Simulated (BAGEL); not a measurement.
# UHF/def2-SVPD (density fitting with qzvpp-jkfit) run of SiH2SCl (SMILES S[SiH]Cl)

What is the vertical doublet–quartet gap of SiH2SCl at UHF/def2-SVPD (density fitting with qzvpp-jkfit)? 

The calculation is run with BAGEL 1.2.2.

4 further runs of the same task are left out: 2 that didn't finish, 2 set aside as unsound or not needed. Runs told in other sessions of the task aren't counted.

## 1. The system as given

The species is SiH2SCl (5 atoms), meant as a doublet with charge 0. As SMILES, `S[SiH]Cl`. The shape is that of a PBE0-D4/def2-TZVP optimisation. This is one conformer, not always the lowest.

Bond lengths: S1–Si2 2.132 Å, Si2–Cl3 2.053 Å, S1–H4 1.346 Å, Si2–H5 1.494 Å. Angles: S1–Si2–Cl3 106.0°, S1–Si2–H5 111.3°, Cl3–Si2–H5 107.7°, Si2–S1–H4 92.6°.

## 2. The energy at UHF/def2-SVPD (density fitting with qzvpp-jkfit)

The input, hf.json:

```json
{ "bagel": [

{
  "title": "molecule",
  "basis": "def2-svpd.json",
  "df_basis": "qzvpp-jkfit",
  "angstrom": "true",
  "geometry": [
    { "atom": "S", "xyz": [   -1.489500,    0.144700,   -0.110400 ] },
    { "atom": "Si", "xyz": [    0.633500,    0.085900,   -0.296400 ] },
    { "atom": "Cl", "xyz": [    1.324100,    1.826800,    0.545500 ] },
    { "atom": "H", "xyz": [   -1.633000,   -1.077000,   -0.655900 ] },
    { "atom": "H", "xyz": [    1.214800,   -1.053900,    0.475800 ] }
  ]
},
{ "title": "uhf", "nopen": 1 },
{ "title": "print", "file": "orbitals.molden", "orbitals": "true" }

]}
```

The basis set def2-SVPD is read from a file made from the Basis Set Exchange's data (not shown).

Command:

```console
$ BAGEL_NUM_THREADS=1 BAGEL hf.json > hf.out
```

The program printed:

```text
* using 1 threads per process

  ===============================================================
  ===============================================================

  *** Geometry ***

  { "atom" : "S", "xyz" : [     -2.814747,      0.273443,     -0.208626 ] },
  { "atom" : "Si", "xyz" : [      1.197142,      0.162327,     -0.560115 ] },
  { "atom" : "Cl", "xyz" : [      2.502186,      3.452152,      1.030846 ] },
  { "atom" : "H", "xyz" : [     -3.085923,     -2.035235,     -1.239471 ] },
  { "atom" : "H", "xyz" : [      2.295639,     -1.991582,      0.899132 ] },

  Number of auxiliary basis functions:      420

  Since a DF basis is specified, we compute 2- and 3-index integrals:
    o Being stored without compression. Storage requirement is 0.030 GB

  Number of basis functions:       94
  Number of electrons      :       49

    * METHOD: MOLECULE                             0.14

  *** Open-shell HF ***

  === Nuclear Repulsion ===
   182.3036213202

      * DIIS with orbital gradients will be used.

  === UHF iteration (def2-svpd.json) ===
      0      -1146.71691906          0.01967838           0.11
      1      -1146.79895651          0.00988679           0.11
      2      -1146.81538248          0.00431726           0.11
      3      -1146.81913779          0.00111731           0.11
      4      -1146.81987059          0.00028135           0.12
      5      -1146.81992777          0.00011908           0.11
      6      -1146.81994859          0.00003815           0.12
      7      -1146.81995234          0.00001661           0.12
      8      -1146.81995344          0.00000542           0.11
      9      -1146.81995357          0.00000221           0.12
     10      -1146.81995359          0.00000116           0.13
     11      -1146.81995360          0.00000050           0.12
     12      -1146.81995360          0.00000023           0.12
     13      -1146.81995360          0.00000009           0.12
     14      -1146.81995360          0.00000005           0.12
     15      -1146.81995360          0.00000003           0.11
     16      -1146.81995360          0.00000001           0.12
     17      -1146.81995360          0.00000000           0.12
    * SCF iteration converged.

    * S^2 (UHF) is 0.7564

    * Permanent dipole moment:
           (   -0.008074,     0.753913,     0.335765) a.u.

    * METHOD: UHF                                  2.25

    * METHOD: PRINT                                0.02

  ===============================================================
```

It took 2.5 s on 1 thread of Arm Neoverse V2, shared host.

## 3. The quartet, same level

The input, input.json:

```json
{ "bagel" : [

{
  "title" : "molecule",
  "basis" : "def2-svpd.json",
  "df_basis" : "qzvpp-jkfit",
  "angstrom" : "true",
  "geometry" : [
    { "atom" : "S", "xyz" : [      -1.489500,       0.144700,      -0.110400 ] },
    { "atom" : "Si", "xyz" : [       0.633500,       0.085900,      -0.296400 ] },
    { "atom" : "Cl", "xyz" : [       1.324100,       1.826800,       0.545500 ] },
    { "atom" : "H", "xyz" : [      -1.633000,      -1.077000,      -0.655900 ] },
    { "atom" : "H", "xyz" : [       1.214800,      -1.053900,       0.475800 ] }
  ]
},

{ "title" : "uhf", "nopen" : 3 },

{ "title" : "print", "file" : "orbitals.molden", "orbitals" : "true" }

]}
```

The basis set def2-SVPD is read from a file made from the Basis Set Exchange's data (not shown).

Command:

```console
$ BAGEL_NUM_THREADS=1 BAGEL input.json > input.out
```

The program printed:

```text
* using 1 threads per process

  ===============================================================
  ===============================================================

  *** Geometry ***

  { "atom" : "S", "xyz" : [     -2.814747,      0.273443,     -0.208626 ] },
  { "atom" : "Si", "xyz" : [      1.197142,      0.162327,     -0.560115 ] },
  { "atom" : "Cl", "xyz" : [      2.502186,      3.452152,      1.030846 ] },
  { "atom" : "H", "xyz" : [     -3.085923,     -2.035235,     -1.239471 ] },
  { "atom" : "H", "xyz" : [      2.295639,     -1.991582,      0.899132 ] },

  Number of auxiliary basis functions:      420

  Since a DF basis is specified, we compute 2- and 3-index integrals:
    o Being stored without compression. Storage requirement is 0.030 GB

  Number of basis functions:       94
  Number of electrons      :       49

    * METHOD: MOLECULE                             0.15

  *** Open-shell HF ***

  === Nuclear Repulsion ===
   182.3036213202

      * DIIS with orbital gradients will be used.

  === UHF iteration (def2-svpd.json) ===
      0      -1146.46243585          0.01949987           0.12
      1      -1146.56336510          0.01005890           0.12
      2      -1146.59010257          0.00498076           0.12
      3      -1146.59794097          0.00202496           0.11
      4      -1146.60425801          0.00115787           0.11
      5      -1146.60742874          0.00076427           0.11
      6      -1146.60970913          0.00042020           0.12
      7      -1146.61039990          0.00026861           0.11
      8      -1146.61078269          0.00013785           0.12
      9      -1146.61087437          0.00009510           0.12
     10      -1146.61090859          0.00006533           0.11
     11      -1146.61093221          0.00004669           0.11
     12      -1146.61094465          0.00003200           0.12
     13      -1146.61095102          0.00002258           0.12
     14      -1146.61095393          0.00001489           0.12
     15      -1146.61095504          0.00001013           0.12
     16      -1146.61095575          0.00000514           0.12
     17      -1146.61095591          0.00000282           0.12
     18      -1146.61095595          0.00000177           0.12
     19      -1146.61095596          0.00000112           0.12
     20      -1146.61095597          0.00000074           0.12
     21      -1146.61095597          0.00000048           0.11
     22      -1146.61095597          0.00000038           0.11
     23      -1146.61095597          0.00000028           0.11
     24      -1146.61095597          0.00000016           0.11
     25      -1146.61095597          0.00000010           0.11
     26      -1146.61095597          0.00000006           0.11
     27      -1146.61095597          0.00000004           0.11
     28      -1146.61095597          0.00000002           0.12
     29      -1146.61095597          0.00000002           0.12
     30      -1146.61095597          0.00000001           0.11
     31      -1146.61095597          0.00000001           0.11
    * SCF iteration converged.

    * S^2 (UHF) is 3.7708

    * Permanent dipole moment:
           (   -0.384470,    -0.268244,    -0.095287) a.u.

    * METHOD: UHF                                  3.83

    * METHOD: PRINT                                0.02

  ===============================================================
```

It took 4.2 s on 1 thread of Arm Neoverse V2, shared host.

## 4. What came out

Level: UHF/def2-SVPD (density fitting with qzvpp-jkfit).

```
                                        quantity           value
                           doublet: total energy  -1146.81995 Eh
                          doublet: dipole moment          2.10 D
                                   doublet: ⟨S²⟩           0.756
                           quartet: total energy  -1146.61096 Eh
                          quartet: dipole moment          1.22 D
                                   quartet: ⟨S²⟩           3.771
vertical energy of the quartet above the doublet        5.687 eV
```

At this shape the quartet lies 5.69 eV (549 kJ/mol) above the doublet.
